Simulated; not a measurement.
## A relaxation, step by step

C$_{2}$H$_{6}$O$_{2}$ (SMILES O.CC=O), closed shell, PBE0-D4/def2-TZVP. Settings:

```yaml
hamiltonian: {xc: pbe0, dispersion: d4}
relax: {f_tol: 0.005, max_steps: 200}
```

Start (the SMILES describes the start alone):

O1  (-0.625, 0.065, -2.685)
H2  (0.251, 0.327, -3.023)
H3  (-0.386, -0.650, -2.052)
C4  (0.207, 0.127, 1.746)
C5  (-0.005, -0.104, 0.279)
O6  (0.193, -1.171, -0.284)
H7  (0.895, 0.986, 1.895)
H8  (0.603, -0.779, 2.240)
H9  (-0.758, 0.426, 2.212)
H10  (-0.374, 0.772, -0.328)
(Å)

| step | energy less the last (meV) | largest force component (eV/Å) |
| --- | --- | --- |
| 1 | 76.6 | 1.136 |
| 2 | 22.5 | 0.736 |
| 3 (rejected trial) | 53.3 | 1.735 |
| 4 | 14.0 | 0.765 |
| 5 | 4.1 | 0.067 |
| 6 | 3.2 | 0.100 |
| 7 | 2.6 | 0.130 |
| 8 | 1.7 | 0.080 |
| 9 | 0.8 | 0.021 |
| 10 | 0.7 | 0.036 |
| 11 (rejected trial) | 30.3 | 1.417 |
| 12 | 0.4 | 0.003 |
| 13 (rejected trial) | 3.4 | 0.478 |
| 14 | 0.2 | 0.022 |
| 15 (rejected trial) | 0.3 | 0.107 |
| 16 (rejected trial) | 0.5 | 0.095 |
| 17 | 0.2 | 0.014 |
| 18 | 0.1 | 0.012 |
| 19 | 0.1 | 0.061 |
| 20 | 0.0 | 0.013 |
| 21 | 0.0 | 0.006 |
| 22 | 0.0 | 0.010 |
| 23 | 0.0 | 0.008 |
| 24 (rejected trial) | 0.0 | 0.009 |
| 25 | 0.0 | 0.001 |

Step 5, positions (Å) and forces (eV/Å):

```csv
atom,x,y,z,Fx,Fy,Fz
O1,-0.589,0.045,-2.786,0.050,0.024,-0.045
H2,0.184,0.132,-3.349,-0.065,-0.020,0.036
H3,-0.317,-0.555,-2.076,0.018,-0.005,0.003
C4,0.203,0.108,1.808,-0.028,-0.012,0.005
C5,-0.020,-0.041,0.344,0.060,-0.022,-0.030
O6,0.205,-1.051,-0.278,-0.031,0.067,0.048
H7,0.886,0.944,1.988,0.002,-0.008,-0.009
H8,0.602,-0.808,2.242,0.005,-0.002,-0.001
H9,-0.743,0.375,2.291,0.002,-0.002,-0.004
H10,-0.412,0.852,-0.183,-0.015,-0.019,-0.003
```

Step 8, positions (Å) and forces (eV/Å):

```json
{"atom": "O1", "x": "-0.572", "y": "0.084", "z": "-2.768", "Fx": "0.080", "Fy": "-0.022", "Fz": "-0.036"}
{"atom": "H2", "x": "0.116", "y": "0.056", "z": "-3.438", "Fx": "-0.068", "Fy": "0.003", "Fz": "0.049"}
{"atom": "H3", "x": "-0.270", "y": "-0.521", "z": "-2.073", "Fx": "-0.011", "Fy": "0.016", "Fz": "-0.009"}
{"atom": "C4", "x": "0.196", "y": "0.103", "z": "1.821", "Fx": "0.007", "Fy": "-0.018", "Fz": "-0.014"}
{"atom": "C5", "x": "-0.008", "y": "-0.033", "z": "0.352", "Fx": "-0.021", "Fy": "-0.008", "Fz": "0.005"}
{"atom": "O6", "x": "0.235", "y": "-1.033", "z": "-0.277", "Fx": "0.013", "Fy": "-0.009", "Fz": "-0.013"}
{"atom": "H7", "x": "0.886", "y": "0.932", "z": "2.011", "Fx": "-0.022", "Fy": "0.014", "Fz": "0.018"}
{"atom": "H8", "x": "0.585", "y": "-0.817", "z": "2.254", "Fx": "-0.003", "Fy": "-0.005", "Fz": "-0.014"}
{"atom": "H9", "x": "-0.756", "y": "0.370", "z": "2.291", "Fx": "0.015", "Fy": "0.022", "Fz": "0.012"}
{"atom": "H10", "x": "-0.412", "y": "0.857", "z": "-0.171", "Fx": "0.011", "Fy": "0.008", "Fz": "0.004"}
```

Step 17, positions (Å) and forces (eV/Å):

```json
{"atom": "O1", "x": "-0.548", "y": "0.116", "z": "-2.755", "Fx": "0.001", "Fy": "-0.001", "Fz": "0.001"}
{"atom": "H2", "x": "0.023", "y": "-0.033", "z": "-3.510", "Fx": "-0.002", "Fy": "0.000", "Fz": "-0.003"}
{"atom": "H3", "x": "-0.227", "y": "-0.488", "z": "-2.068", "Fx": "0.000", "Fy": "0.002", "Fz": "0.002"}
{"atom": "C4", "x": "0.186", "y": "0.096", "z": "1.830", "Fx": "0.005", "Fy": "0.002", "Fz": "0.000"}
{"atom": "C5", "x": "0.014", "y": "-0.015", "z": "0.355", "Fx": "-0.014", "Fy": "-0.002", "Fz": "0.002"}
{"atom": "O6", "x": "0.268", "y": "-1.007", "z": "-0.283", "Fx": "0.005", "Fy": "-0.001", "Fz": "-0.001"}
{"atom": "H7", "x": "0.864", "y": "0.926", "z": "2.053", "Fx": "-0.001", "Fy": "-0.001", "Fz": "0.001"}
{"atom": "H8", "x": "0.570", "y": "-0.831", "z": "2.253", "Fx": "0.000", "Fy": "0.001", "Fz": "0.000"}
{"atom": "H9", "x": "-0.776", "y": "0.352", "z": "2.286", "Fx": "-0.001", "Fy": "-0.001", "Fz": "-0.002"}
{"atom": "H10", "x": "-0.373", "y": "0.885", "z": "-0.162", "Fx": "0.005", "Fy": "0.002", "Fz": "0.000"}
```

Last step (25):

```xyz
10
angstrom
O -0.5302 0.1377 -2.7438
H -0.0438 -0.0777 -3.5410
H -0.1965 -0.4700 -2.0662
C 0.1789 0.0928 1.8339
C 0.0291 -0.0096 0.3560
O 0.2914 -0.9978 -0.2839
H 0.8529 0.9217 2.0721
H 0.5575 -0.8365 2.2564
H -0.7897 0.3449 2.2772
H -0.3496 0.8945 -0.1609
```

Hardware: 4 CPU threads of an Intel Xeon 6975P-C, shared host. Wall time about 21 s.
